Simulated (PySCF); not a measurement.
# CCl3F: NMR shieldings, part 2 of 2

PySCF 2.14.0. Atoms count from 0. Earlier steps stand in the parts before.

### Step 5. NMR shieldings: PBE0/pcSseg-1 in water, spin-free

What the job is given:

```
{"job": {"xc": "PBE0", "basis": {"default": "pcSseg-1"}, "rel": "sf", "solvent": "water", "kind": "hnmr"}, "charge": 0, "multiplicity": 1}
F      0.060305    -0.141039     1.396058
C      0.004642    -0.006315     0.066724
Cl    -0.457934     1.660563    -0.312646
Cl     1.602752    -0.370613    -0.603874
Cl    -1.201142    -1.139743    -0.563447
```

With the program's defaults for keys left out, this is: PBE0/pcSseg-1 GIAO NMR shielding, spin-free X2C, Gaussian nuclei, IEF-PCM water.

Log:

```text
spin-free SCF
coarse grid: 7048 points
cycle   1  E = -1521.5661440030  dE =  7.743e-01  |g| = 8.088e-01  |ddm| = 2.171e+00
cycle   2  E = -1521.2540249147  dE =  3.121e-01  |g| = 1.535e+00  |ddm| = 1.439e+00
cycle   3  E = -1521.7128826242  dE = -4.589e-01  |g| = 5.186e-02  |ddm| = 9.129e-01
cycle   4  E = -1521.7132069708  dE = -3.243e-04  |g| = 2.262e-02  |ddm| = 4.730e-02
cycle   5  E = -1521.7133125287  dE = -1.056e-04  |g| = 5.869e-03  |ddm| = 2.182e-02
cycle   6  E = -1521.7133178727  dE = -5.344e-06  |g| = 1.024e-03  |ddm| = 4.540e-03
final grid: 58056 points
cycle   7  E = -1521.7458489420  dE = -2.804e-05  |g| = 5.158e-03  |ddm| = 1.367e-02
cycle   8  E = -1521.7458454576  dE =  3.484e-06  |g| = 5.877e-03  |ddm| = 6.586e-03
cycle   9  E = -1521.7458522702  dE = -6.813e-06  |g| = 1.515e-03  |ddm| = 4.517e-03
cycle  10  E = -1521.7458526829  dE = -4.127e-07  |g| = 7.272e-05  |ddm| = 1.069e-03
cycle  11  E = -1521.7458526839  dE = -9.140e-10  |g| = 3.441e-05  |ddm| = 1.029e-04
converged SCF energy = -1521.7458526839
check of the scalar solution
cycle   1  E = -1521.7458526838  dE = -1.522e+03  |FDS-SDF| = 3.441e-05
cycle   2  E = -1521.7458526838  dE =  5.866e-11  |FDS-SDF| = 4.021e-05
converged, E = -1521.7458526838

Field gradients (au) and densities at the nuclei (bohr^-3)
atom        Vxx        Vyy        Vzz        centre      nuclear mean
  0 F     -1.5850    -1.5859     3.1708        407.358        407.356
  1 C     -0.0463    -0.0466     0.0929        114.458        114.458
  2 Cl    -2.1765    -2.2515     4.4280       2817.385       2817.333
  3 Cl    -2.1768    -2.2513     4.4281       2817.385       2817.333
  4 Cl    -2.1767    -2.2507     4.4275       2817.385       2817.333

Core orbital energies (eV)
atom   shell        mean    spread
  2 Cl 1s        -2778.536   0.000
  2 Cl 2s         -262.232   0.000
  2 Cl 3s          -24.095   0.000
  2 Cl 2p         -198.949   0.305
  3 Cl 1s        -2778.534   0.000
  3 Cl 2s         -262.230   0.000
  3 Cl 3s          -24.094   0.000
  3 Cl 2p         -198.947   0.305
  4 Cl 1s        -2778.534   0.000
  4 Cl 2s         -262.230   0.000
  4 Cl 3s          -24.095   0.000
  4 Cl 2p         -198.947   0.305

Shielding tensors (ppm)
atom      isotropic    diamagn.    paramagn.     s11        s22        s33       span
  0 F       172.56      471.30     -298.74     150.53     150.57     216.59      66.07
  1 C        38.20      237.08     -198.88      36.51      36.56      41.54       5.03
  2 Cl      381.45     1136.96     -755.50      77.53     116.93     949.90     872.37
  3 Cl      381.22     1136.96     -755.74      77.18     116.55     949.94     872.76
  4 Cl      381.41     1136.96     -755.55      77.63     116.75     949.85     872.22
```

Run time: 9.1 s. Hardware: 1 thread of Arm Neoverse V1, shared host; peak memory 0.64 GiB.

### Step 6. NMR shieldings: PBE0/pcSseg-1 in dichloromethane, spin–orbit

What the job is given:

```
{"job": {"xc": "PBE0", "basis": {"default": "pcSseg-1"}, "rel": "so", "solvent": "dichloromethane", "kind": "hnmr"}, "charge": 0, "multiplicity": 1}
F      0.060305    -0.141039     1.396058
C      0.004642    -0.006315     0.066724
Cl    -0.457934     1.660563    -0.312646
Cl     1.602752    -0.370613    -0.603874
Cl    -1.201142    -1.139743    -0.563447
```

Level: PBE0/pcSseg-1 GIAO NMR shielding, X2C with spin-orbit coupling, screened-nuclear two-electron part, Gaussian nuclei, IEF-PCM dichloromethane.

Log:

```text
spin-free SCF
coarse grid: 7048 points
cycle   1  E = -1521.5656482058  dE =  7.748e-01  |g| = 8.105e-01  |ddm| = 2.172e+00
cycle   2  E = -1521.2470621462  dE =  3.186e-01  |g| = 1.546e+00  |ddm| = 1.450e+00
cycle   3  E = -1521.7126412728  dE = -4.656e-01  |g| = 5.294e-02  |ddm| = 9.256e-01
cycle   4  E = -1521.7129505291  dE = -3.093e-04  |g| = 2.523e-02  |ddm| = 4.859e-02
cycle   5  E = -1521.7130798163  dE = -1.293e-04  |g| = 6.818e-03  |ddm| = 2.389e-02
cycle   6  E = -1521.7130870422  dE = -7.226e-06  |g| = 9.443e-04  |ddm| = 5.155e-03
final grid: 58056 points
cycle   7  E = -1521.7456181179  dE = -2.810e-05  |g| = 5.176e-03  |ddm| = 1.370e-02
cycle   8  E = -1521.7456146641  dE =  3.454e-06  |g| = 5.913e-03  |ddm| = 6.533e-03
cycle   9  E = -1521.7456213971  dE = -6.733e-06  |g| = 1.526e-03  |ddm| = 4.484e-03
cycle  10  E = -1521.7456218135  dE = -4.163e-07  |g| = 8.734e-05  |ddm| = 1.087e-03
cycle  11  E = -1521.7456218146  dE = -1.151e-09  |g| = 5.176e-05  |ddm| = 1.194e-04
converged SCF energy = -1521.7456218146
two-component SCF
cycle   1  E = -1521.7440751179  dE = -1.522e+03  |FDS-SDF| = 2.687e-01
cycle   2  E = -1521.7459835008  dE = -1.908e-03  |FDS-SDF| = 1.199e-02
cycle   3  E = -1521.7460004228  dE = -1.692e-05  |FDS-SDF| = 1.119e-03
cycle   4  E = -1521.7460021919  dE = -1.769e-06  |FDS-SDF| = 3.597e-04
cycle   5  E = -1521.7460023409  dE = -1.490e-07  |FDS-SDF| = 3.105e-04
cycle   6  E = -1521.7460023663  dE = -2.541e-08  |FDS-SDF| = 2.459e-05
converged, E = -1521.7460023663

Field gradients (au) and densities at the nuclei (bohr^-3)
atom        Vxx        Vyy        Vzz        centre      nuclear mean
  0 F     -1.5855    -1.5865     3.1720        407.359        407.358
  1 C     -0.0459    -0.0462     0.0921        114.459        114.458
  2 Cl    -2.1762    -2.2515     4.4277       2817.368       2817.317
  3 Cl    -2.1765    -2.2511     4.4277       2817.368       2817.316
  4 Cl    -2.1764    -2.2506     4.4270       2817.368       2817.316

Core orbital energies (eV)
atom   shell        mean    spread
  2 Cl 1s        -2778.542   0.000
  2 Cl 2s         -262.237   0.000
  2 Cl 3s          -24.102   0.000
  2 Cl 2p1/2      -200.084   0.000
  2 Cl 2p3/2      -198.390   0.190
  3 Cl 1s        -2778.540   0.000
  3 Cl 2s         -262.235   0.000
  3 Cl 3s          -24.100   0.000
  3 Cl 2p1/2      -200.083   0.000
  3 Cl 2p3/2      -198.388   0.190
  4 Cl 1s        -2778.540   0.000
  4 Cl 2s         -262.235   0.000
  4 Cl 3s          -24.101   0.000
  4 Cl 2p1/2      -200.083   0.000
  4 Cl 2p3/2      -198.388   0.190

Shielding tensors (ppm)
atom      isotropic    diamagn.    paramagn.     s11        s22        s33       span
  0 F       174.35      471.21     -296.87     153.96     154.00     215.07      61.11
  1 C        57.01      237.28     -180.26      51.44      51.49      68.12      16.68
  2 Cl      372.32     1119.36     -747.04      75.77     115.33     925.85     850.07
  3 Cl      372.10     1119.36     -747.25      75.46     114.97     925.88     850.41
  4 Cl      372.29     1119.36     -747.07      75.91     115.16     925.80     849.89
```

It took 29 s on 1 thread of Arm Neoverse V1, shared host; peak memory 0.81 GiB.

In short:

```csv
quantity,value
energy from spin-orbit coupling,-0.0004 Eh
```

### Step 7. NMR shieldings: PBE0/pcSseg-1 in dichloromethane, spin-free

What the job is given:

```
{"job": {"xc": "PBE0", "basis": {"default": "pcSseg-1"}, "rel": "sf", "solvent": "dichloromethane", "kind": "hnmr"}, "charge": 0, "multiplicity": 1}
F      0.060305    -0.141039     1.396058
C      0.004642    -0.006315     0.066724
Cl    -0.457934     1.660563    -0.312646
Cl     1.602752    -0.370613    -0.603874
Cl    -1.201142    -1.139743    -0.563447
```

With the program's defaults for keys left out, this is: PBE0/pcSseg-1 GIAO NMR shielding, spin-free X2C, Gaussian nuclei, IEF-PCM dichloromethane.

Log:

```text
spin-free SCF
coarse grid: 7048 points
cycle   1  E = -1521.5656482058  dE =  7.748e-01  |g| = 8.105e-01  |ddm| = 2.172e+00
cycle   2  E = -1521.2470621462  dE =  3.186e-01  |g| = 1.546e+00  |ddm| = 1.450e+00
cycle   3  E = -1521.7126412728  dE = -4.656e-01  |g| = 5.294e-02  |ddm| = 9.256e-01
cycle   4  E = -1521.7129505291  dE = -3.093e-04  |g| = 2.523e-02  |ddm| = 4.859e-02
cycle   5  E = -1521.7130798163  dE = -1.293e-04  |g| = 6.818e-03  |ddm| = 2.389e-02
cycle   6  E = -1521.7130870422  dE = -7.226e-06  |g| = 9.443e-04  |ddm| = 5.155e-03
final grid: 58056 points
cycle   7  E = -1521.7456181179  dE = -2.810e-05  |g| = 5.176e-03  |ddm| = 1.370e-02
cycle   8  E = -1521.7456146641  dE =  3.454e-06  |g| = 5.913e-03  |ddm| = 6.533e-03
cycle   9  E = -1521.7456213971  dE = -6.733e-06  |g| = 1.526e-03  |ddm| = 4.484e-03
cycle  10  E = -1521.7456218135  dE = -4.163e-07  |g| = 8.734e-05  |ddm| = 1.087e-03
cycle  11  E = -1521.7456218146  dE = -1.151e-09  |g| = 5.176e-05  |ddm| = 1.194e-04
converged SCF energy = -1521.7456218146
check of the scalar solution
cycle   1  E = -1521.7456218146  dE = -1.522e+03  |FDS-SDF| = 5.176e-05
cycle   2  E = -1521.7456218144  dE =  2.110e-10  |FDS-SDF| = 6.410e-05
converged, E = -1521.7456218144

Field gradients (au) and densities at the nuclei (bohr^-3)
atom        Vxx        Vyy        Vzz        centre      nuclear mean
  0 F     -1.5856    -1.5866     3.1722        407.359        407.358
  1 C     -0.0459    -0.0462     0.0921        114.458        114.458
  2 Cl    -2.1766    -2.2519     4.4285       2817.384       2817.333
  3 Cl    -2.1769    -2.2515     4.4285       2817.384       2817.332
  4 Cl    -2.1768    -2.2510     4.4278       2817.384       2817.332

Core orbital energies (eV)
atom   shell        mean    spread
  2 Cl 1s        -2778.541   0.000
  2 Cl 2s         -262.237   0.000
  2 Cl 3s          -24.102   0.000
  2 Cl 2p         -198.954   0.305
  3 Cl 1s        -2778.539   0.000
  3 Cl 2s         -262.235   0.000
  3 Cl 3s          -24.101   0.000
  3 Cl 2p         -198.952   0.305
  4 Cl 1s        -2778.539   0.000
  4 Cl 2s         -262.235   0.000
  4 Cl 3s          -24.101   0.000
  4 Cl 2p         -198.952   0.305

Shielding tensors (ppm)
atom      isotropic    diamagn.    paramagn.     s11        s22        s33       span
  0 F       171.97      471.28     -299.30     149.94     149.97     216.01      66.07
  1 C        38.17      237.05     -198.88      36.48      36.53      41.51       5.03
  2 Cl      381.26     1136.96     -755.70      77.22     116.96     949.60     872.38
  3 Cl      381.04     1136.96     -755.92      76.90     116.60     949.63     872.73
  4 Cl      381.23     1136.97     -755.73      77.36     116.80     949.55     872.19
```

It took 9.4 s on 1 thread of Arm Neoverse V1, shared host; peak memory 0.64 GiB.

### Step 8. Shieldings side by side

```csv
run,C1,Cl2,Cl4,Cl3,F0,time
"step 2, PBE0/pcSseg-1, spin–orbit",57.0,371.7,371.7,371.5,171.1,29 s
"step 3, PBE0/pcSseg-1, spin-free",38.0,380.5,380.5,380.4,168.7,9.4 s
"step 4, PBE0/pcSseg-1 in water, spin–orbit",57.0,372.5,372.5,372.3,174.9,28 s
"step 5, PBE0/pcSseg-1 in water, spin-free",38.2,381.5,381.4,381.2,172.6,9.1 s
"step 6, PBE0/pcSseg-1 in dichloromethane, spin–orbit",57.0,372.3,372.3,372.1,174.3,29 s
"step 7, PBE0/pcSseg-1 in dichloromethane, spin-free",38.2,381.3,381.2,381.0,172.0,9.4 s
```

### Step 9. Summary of results

The summary covers parts 1 to 2.

```
                                                                              quantity                                                   value
                   energy from spin-orbit coupling (step 2, PBE0/pcSseg-1, spin–orbit)                                              -0.0004 Eh
                                        shieldings (step 2, PBE0/pcSseg-1, spin–orbit)  F0 171.1, C1 57.0, Cl2 371.7, Cl3 371.5, Cl4 371.7 ppm
                                         shieldings (step 3, PBE0/pcSseg-1, spin-free)  F0 168.7, C1 38.0, Cl2 380.5, Cl3 380.4, Cl4 380.5 ppm
          energy from spin-orbit coupling (step 4, PBE0/pcSseg-1 in water, spin–orbit)                                              -0.0004 Eh
                               shieldings (step 4, PBE0/pcSseg-1 in water, spin–orbit)  F0 174.9, C1 57.0, Cl2 372.5, Cl3 372.3, Cl4 372.5 ppm
                                shieldings (step 5, PBE0/pcSseg-1 in water, spin-free)  F0 172.6, C1 38.2, Cl2 381.5, Cl3 381.2, Cl4 381.4 ppm
energy from spin-orbit coupling (step 6, PBE0/pcSseg-1 in dichloromethane, spin–orbit)                                              -0.0004 Eh
                     shieldings (step 6, PBE0/pcSseg-1 in dichloromethane, spin–orbit)  F0 174.3, C1 57.0, Cl2 372.3, Cl3 372.1, Cl4 372.3 ppm
                      shieldings (step 7, PBE0/pcSseg-1 in dichloromethane, spin-free)  F0 172.0, C1 38.2, Cl2 381.3, Cl3 381.0, Cl4 381.2 ppm
```

C1 moves most between the runs, by 19 ppm; the labels say what changes from run to run.
